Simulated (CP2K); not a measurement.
# C4H8O (2-butanone) at DFTB2

Aim: the vertical singlet–triplet gap of C4H8O (2-butanone) at DFTB2, from 2 runs. 

Program for the calculation: CP2K 2026.2.

7 further runs of the same task are left out: 3 that didn't finish, 4 set aside as unsound or not needed.

### 1 The structure to begin with

C4H8O has 13 atoms, charge 0, and is taken as a singlet. As SMILES, `CCC(C)=O`. Geometry: relaxed at PBE0-D4/def2-TZVP. This is one conformer, not always the lowest.

Bond lengths: C1–C2 1.527 Å, C2–C3 1.512 Å, C3–C4 1.505 Å, C3–O5 1.206 Å, C1–H6 1.091 Å, C1–H7 1.092 Å, C1–H8 1.093 Å, C2–H9 1.094 Å, C2–H10 1.092 Å, C4–H11 1.093 Å, C4–H12 1.095 Å, C4–H13 1.088 Å. Some angles: C1–C2–C3 110.3°, C2–C3–C4 116.7°, C2–C3–O5 121.3°, C4–C3–O5 121.9°, C1–C2–H9 109.9°, C1–C2–H10 110.0°, C3–C2–H9 110.1°, C3–C2–H10 107.8°, C2–C1–H6 110.6°, C2–C1–H7 110.5°.

### 2 The energy at DFTB2

File molecule.inp:

```
&GLOBAL
 PROJECT_NAME molecule
 RUN_TYPE ENERGY
 PRINT_LEVEL MEDIUM
&END GLOBAL
&FORCE_EVAL
 METHOD QS
 &DFT
  CHARGE 0
  MULTIPLICITY 1
  &QS
   METHOD DFTB
   EPS_DEFAULT 1.0E-10
   &DFTB
    SELF_CONSISTENT T
    &PARAMETER
     PARAM_FILE_PATH DFTB/scc
     PARAM_FILE_NAME scc_parameter
     UFF_FORCE_FIELD uff_table
    &END PARAMETER
   &END DFTB
  &END QS
  &POISSON
   PERIODIC NONE
   POISSON_SOLVER ANALYTIC
  &END POISSON
  # self-consistent field
  &SCF
   SCF_GUESS ATOMIC
   EPS_SCF 1.0E-06
   MAX_SCF 40
   &OT ON
    MINIMIZER CG
    PRECONDITIONER FULL_SINGLE_INVERSE
   &END OT
   &OUTER_SCF
    EPS_SCF 1.0E-06
    MAX_SCF 10
   &END OUTER_SCF
  &END SCF
  # extra output
  &PRINT
   &MOMENTS
    PERIODIC F
    REFERENCE COM
    MAX_MOMENT 1
   &END MOMENTS
   &MO_CUBES
    NLUMO 3
    NHOMO -1
    WRITE_CUBE F
   &END MO_CUBES
   &HIRSHFELD OFF
   &END HIRSHFELD
  &END PRINT
 &END DFT
 # atoms, cell and kinds
 &SUBSYS
  &CELL
   ABC [angstrom] 15.6 16.3 14.9
   PERIODIC NONE
  &END CELL
  &COORD
   C      6.660850     9.496550     7.028700
   C      7.910450     9.234550     7.866900
   C      8.724050     8.114150     7.260100
   C      8.387350     6.715650     7.703400
   O      9.585350     8.335050     6.444900
   H      6.076650    10.314250     7.454500
   H      6.935250     9.769450     6.008000
   H      6.014650     8.616450     6.982000
   H      7.624750     8.980350     8.892000
   H      8.537750    10.127550     7.890100
   H      7.306650     6.551550     7.697600
   H      8.721250     6.580750     8.737200
   H      8.883950     5.985750     7.066900
  &END COORD
 &END SUBSYS
&END FORCE_EVAL
```

Started as:

```
$ OMP_NUM_THREADS=1 cp2k.psmp -i molecule.inp -o molecule.out
```

Output:

```text
CP2K| version string:                                       CP2K version 2026.2
[...]
 GLOBAL| Method name                                                        CP2K
[...]
 GLOBAL| Run type                                                         ENERGY
[...]
                             - Atoms:                                         13
[...]
                             - Spherical basis functions:                     28
[...]
 Number of electrons:                                                         30
[...]
     1 OT CG       0.80E-01    0.0     0.21641837        -9.6093716599 -9.61E+00
[...]
    31 OT CG       0.13E+00    0.0     0.00000054       -13.2092914971 -2.76E-11
  *** SCF run converged in    31 steps ***
[...]
 TB_DIPOLE| Moment [Debye]         -1.73796368      -0.36654286       1.48815718
 TB_DIPOLE| Derivative [a.u.]       0.00000000       0.00000000       0.00000000
 *** WARNING in qs_scf_post_tb.F:608 :: Printing of MO cube files not ***
 *** implemented for TB methods.                                      ***
 ENERGY| Total FORCE_EVAL ( QS ) energy [hartree]            -13.209291497135773
[...]
```

Wall time 0.58 s (1 thread of Arm Neoverse V1, shared host).

### 3 The triplet at the same level

File molecule.inp:

```
&GLOBAL
    PROJECT_NAME molecule
    RUN_TYPE ENERGY
    PRINT_LEVEL MEDIUM
&END GLOBAL

&FORCE_EVAL
    METHOD Quickstep
    &DFT
        MULTIPLICITY 3
        UKS T
        &QS
            METHOD DFTB
            EPS_DEFAULT 1.0E-10
            &DFTB
                SELF_CONSISTENT T
                &PARAMETER
                    PARAM_FILE_PATH DFTB/scc
                    PARAM_FILE_NAME scc_parameter
                    UFF_FORCE_FIELD uff_table
                &END PARAMETER
            &END DFTB
        &END QS
        &POISSON
            PERIODIC NONE
            POISSON_SOLVER ANALYTIC
        &END POISSON
        &SCF
            SCF_GUESS ATOMIC
            EPS_SCF 1.0E-06
            MAX_SCF 40
            &OT
                MINIMIZER CG
                PRECONDITIONER FULL_SINGLE_INVERSE
            &END OT
            &OUTER_SCF
                EPS_SCF 1.0E-06
                MAX_SCF 10
            &END OUTER_SCF
        &END SCF
        &PRINT
            &MOMENTS
                PERIODIC F
                REFERENCE COM
                MAX_MOMENT 1
            &END MOMENTS
            &MO_CUBES
                NLUMO 3
                NHOMO -1
                WRITE_CUBE F
            &END MO_CUBES
            &HIRSHFELD OFF
            &END HIRSHFELD
        &END PRINT
    &END DFT
    &SUBSYS
        &CELL
            ABC 15.6 16.3 14.9
            PERIODIC NONE
        &END CELL
        &COORD
            C      6.660850     9.496550     7.028700
            C      7.910450     9.234550     7.866900
            C      8.724050     8.114150     7.260100
            C      8.387350     6.715650     7.703400
            O      9.585350     8.335050     6.444900
            H      6.076650    10.314250     7.454500
            H      6.935250     9.769450     6.008000
            H      6.014650     8.616450     6.982000
            H      7.624750     8.980350     8.892000
            H      8.537750    10.127550     7.890100
            H      7.306650     6.551550     7.697600
            H      8.721250     6.580750     8.737200
            H      8.883950     5.985750     7.066900
        &END COORD
    &END SUBSYS
&END FORCE_EVAL
```

Started as:

```
$ OMP_NUM_THREADS=1 cp2k.psmp -i molecule.inp -o molecule.out
```

Output:

```text
CP2K| version string:                                       CP2K version 2026.2
[...]
 GLOBAL| Method name                                                        CP2K
[...]
 GLOBAL| Run type                                                         ENERGY
[...]
                             - Atoms:                                         13
[...]
                             - Spherical basis functions:                     28
[...]
 Number of electrons:                                                         16
[...]
     1 OT CG       0.80E-01    0.0     0.10495213        -9.9584148592 -9.96E+00
[...]
     5 OT CG       0.28E+00    0.0     0.00000052       -13.0336512810 -1.63E-10
  *** SCF run converged in     5 steps ***
[...]
 TB_DIPOLE| Moment [Debye]         -1.50469019      -0.13667262       1.17801447
 TB_DIPOLE| Derivative [a.u.]       0.00000000       0.00000000       0.00000000
 *** WARNING in qs_scf_post_tb.F:608 :: Printing of MO cube files not ***
 *** implemented for TB methods.                                      ***
 ENERGY| Total FORCE_EVAL ( QS ) energy [hartree]            -13.033651280992034
[...]
```

It took 1.2 s on 1 thread of Arm Neoverse V1, shared host.

### 4 What came out

At DFTB2:

| quantity | value |
| --- | --- |
| singlet: total energy | -13.20929 Eh |
| singlet: dipole moment (from atomic charges alone) | 2.32 D |
| triplet: total energy | -13.03365 Eh |
| triplet: dipole moment (from atomic charges alone) | 1.92 D |
| vertical energy of the triplet above the singlet | 4.779 eV |

In words: The method runs without spin polarisation, so open shells lack the exchange term that lowers high spin: such gaps come out too high and can have the wrong sign. At this shape the triplet lies 4.78 eV (461 kJ/mol) above the singlet. The dipole (singlet) comes from point charges on the atoms alone, without atomic dipoles, so it is partial. The dipole (triplet) comes from point charges on the atoms alone, without atomic dipoles, so it is partial.
